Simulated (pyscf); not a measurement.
9 silicon, germanium or tin steps of one kind (concerted two-bond exchange, closed-shell): reaction energy in kcal/mol, from the separated reactants or the lowest minimum found. Each row gives an overall change; the concerted step itself can start from an adduct of the reactants written (HO–SiH₃ in row 3), so a row need not be a single elementary step. Single points on ωB97X-D3(BJ)/def2-SVP structures (PySCF, gas phase). Functionals in def2-TZVP; the last column is ωB97M-D3(BJ)/def2-TZVP. Rows were drawn at random from the steps of this kind and element class whose saddle was verified and whose references are stable.

```csv
step,PBE,r²SCAN,M06-2X,ωB97M-D3(BJ)
:HSi–SH [singlet] + H₂ -> H₂Si=S + H₂,-9.8,-13.1,-9.7,-9.3
Cl–CH₂–SiH(Cl)–Cl -> H₃C–Si(Cl)(Cl)–Cl,-42.2,-44.7,-43.3,-43.9
O=SiH₂ + H₂ → HO–SiH: [singlet] + H₂,+0.7,+2.8,-3.7,-3.0
:HSi–SeH [singlet] + H₂ -> H₂Si=Se + H₂,-12.6,-15.8,-13.2,-12.1
H₃C–SiH: [singlet] + HCl -> H₂C=SiH–Cl + H₂,___,-24.1,-19.2,-16.9
O=Sn=S + H₂ → O=Sn: [singlet] + H₂S,-20.7,-19.9,-18.5,-26.9
GeH₂ [singlet] + H₃C–CH₃ → GeH₄ + H₂C=CH₂,___,-6.5,-2.0,-2.3
H₂C=GeH₂ + H₂ → GeH₂ [singlet] + CH₄,-20.7,-18.9,-23.0,-26.0
O=SiH₂ + SiH₄ → :HSi–O–SiH₃ [singlet] + H₂,-13.9,-14.9,-24.2,-20.0
```

Question: Some entries are withheld; supply them.

Answer: 
- H₃C–SiH: [singlet] + HCl -> H₂C=SiH–Cl + H₂, PBE: -20.5
- GeH₂ [singlet] + H₃C–CH₃ → GeH₄ + H₂C=CH₂, PBE: -3.2

Differences from the last column (kcal/mol): PBE: mean +1.9, median +1.7, mean size 3.2, lower in 4 of 9; r²SCAN: mean +0.6, median -0.8, mean size 5.0, lower in 5 of 9; M06-2X: mean +0.4, median -0.4, mean size 2.3, lower in 5 of 9. PBE is closest for rows 1 and 4 (0.5 kcal/mol apart) and farthest for rows 6 and 9 (about 6 kcal/mol). PBE, r²SCAN and M06-2X carry no added dispersion term. The last column is a level with limits of its own. Elements up to Kr have no core potential and no relativistic terms here. Elements past Kr carry the def2 core potentials, without spin-orbit coupling.
